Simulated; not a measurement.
Input file for the program: R-CCSD(T)/aug-cc-pV(D+d)Z on SiH4 (SMILES [SiH4]) with ghost functions, monomers drawn apart or pushed together. Files ending in .json are basis or fitting sets from the Basis Set Exchange.

Input:
```yaml
crystal:
  periodic: [false, false, false]
  atoms:
    - {symbol: Si, position_ang: [-0.00624670, 0.15045999, 0.19760348]}
    - {symbol: H, position_ang: [-0.82315555, 1.07555603, 1.01331539]}
    - {symbol: H, position_ang: [1.37651391, 0.65870729, 0.08434713]}
    - {symbol: H, position_ang: [-0.60913515, -0.00417720, -1.14389018]}
    - {symbol: H, position_ang: [0.01719270, -1.17477879, 0.86582093]}
basis:
  gaussian:
    orbitals: aug-cc-pV_D+d_Z.json
    ghost_atoms:
      - {symbol: O, position_ang: [-0.55110345, -1.39053754, 5.48135476]}
      - {symbol: Si, position_ang: [-0.09592818, 0.13596487, 5.91598608]}
      - {symbol: H, position_ang: [-0.68550042, -1.57125810, 4.54701866]}
      - {symbol: H, position_ang: [1.04035163, 0.61383005, 5.08728094]}
      - {symbol: H, position_ang: [0.31150599, 0.05521231, 7.33253790]}
      - {symbol: H, position_ang: [-1.20507940, 1.10977755, 5.76859186]}
magnetization: {spin_polarized: false}
correlation: {method: ccsd_t, electrons: outside_noble_gas}
scf: {lower_state_search: off}
```

It printed:

```
Functional definition: HF
[...]
these checks for a lower state are left out or cut short: stability, starts, cluster_reference, orbital_swaps, neighbouring_geometries, increment
integrals: 0.42 GiB planned
1315 factors; integrals over basis functions are off by at most 1.6e-3 eV
mean field: 0.34 GiB planned
mean field evaluation 1: about -7924.6864 eV, gradient 9.7e0 eV
mean field evaluation 2: about -7924.6856 eV, gradient 9.7e0 eV
mean field evaluation 4: about -7925.3231 eV, gradient 3.2e-1 eV
mean field evaluation 8: about -7925.3242 eV, gradient 1.2e-5 eV
mean field -7925.32423584 eV, -291.2502936893 hartree, gradient 8.2e-7 eV, S^2 0.000000; 0 other end points of the search recorded, 0 dependent functions left out
5 core orbitals not correlated
reference -7925.32423584 eV, -291.2502936893 hartree; 4, 4 occupied and 150, 150 virtual orbitals, 1315 factors
second order -3.30822887 eV of doubles, -0.00000000 eV of singles
coupled cluster: 1.17 GiB planned
cycle   1  -3.94938306 eV  change   -6.4e-1 eV  update   5.6e-2
cycle   2  -4.17421459 eV  change   -2.2e-1 eV  update   1.9e-2
cycle   3  -4.17815364 eV  change   -3.9e-3 eV  update   4.2e-3
cycle   4  -4.17702476 eV  change    1.1e-3 eV  update   1.4e-3
cycle   5  -4.17682852 eV  change    2.0e-4 eV  update   4.0e-4
cycle   6  -4.17678453 eV  change    4.4e-5 eV  update   8.2e-5
cycle   7  -4.17678978 eV  change   -5.2e-6 eV  update   2.2e-5
cycle   8  -4.17679449 eV  change   -4.7e-6 eV  update   6.0e-6
perturbative correction -0.07886112 eV, -0.0028980928 hartree
Total energy: -7929.57989145 eV, -291.4066861484 hartree
Checks for a lower state left out: stability, starts, cluster_reference, orbital_swaps, neighbouring_geometries, increment
```

The run converged.

Cost: around 23 core-seconds (rough).
